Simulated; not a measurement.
Input (PBE0/def2-QZVPP):
A basis named .json is the Basis Set Exchange file of that set.

Input:
```yaml
crystal:
  periodic: [false, false, false]
  atoms:
    - {symbol: C, position_ang: [1.25811390, -0.39527654, -0.00165926]}
    - {symbol: C, position_ang: [0.11989565, 0.60015541, -0.00836938]}
    - {symbol: N, position_ang: [-1.22240368, -0.12486235, 0.00816391]}
    - {symbol: H, position_ang: [2.20053556, 0.15158906, -0.01375427]}
    - {symbol: H, position_ang: [1.24981792, -1.01581769, 0.89610031]}
    - {symbol: H, position_ang: [1.24027555, -1.03872164, -0.88300628]}
    - {symbol: H, position_ang: [0.11163414, 1.22156711, -0.90196144]}
    - {symbol: H, position_ang: [0.12113265, 1.24436577, 0.86896693]}
    - {symbol: H, position_ang: [-1.30874728, -0.71355094, 0.84090172]}
    - {symbol: H, position_ang: [-1.31759220, -0.73478083, -0.80816955]}
    - {symbol: H, position_ang: [-2.00828788, 0.53011236, 0.00394702]}
basis:
  gaussian:
    orbitals: def2-QZVPP.json
hamiltonian:
  xc: {name: PBE0}
total_charge: 1
```

Output:

```
Functional definition: PBE0
integrals: 0.33 GiB planned
1033 factors; their error is unknown
mean field: 3.40 GiB planned
mean field evaluation 1: about -3669.9450 eV, gradient 8.6e1 eV
mean field evaluation 2: about -3664.6855 eV, gradient 9.5e1 eV
mean field evaluation 4: about -3685.2966 eV, gradient 3.3e0 eV
mean field evaluation 8: about -3685.3206 eV, gradient 5.1e-2 eV
mean field evaluation 16: about -3685.3173 eV, gradient 2.0e-5 eV
mean field -3685.31732879 eV, -135.4329138350 hartree, gradient 2.0e-5 eV, S^2 0.000000; 0 other end points of the search recorded, 0 dependent functions left out
reference -3685.31735962 eV, -135.4329149681 hartree; 13, 13 occupied and 398, 398 virtual orbitals, 1033 factors
Total energy: -3685.31735962 eV, -135.4329149681 hartree
```
